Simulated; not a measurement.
We consider Ga₂S₃ (Cc, No. 9), described by PBE (PAW).

Numerical settings: plane-wave cutoff 500 eV, scalar-relativistic PAW data made under PBE.

Computed at the level's own relaxed cell.

What does this level give for the equilibrium volume per atom?


equilibrium volume per atom: 22.85 Å³/atom

Note: the volume lies 7 % above that of the published cell.

Cost on a shared machine: very roughly 6 core-minutes.
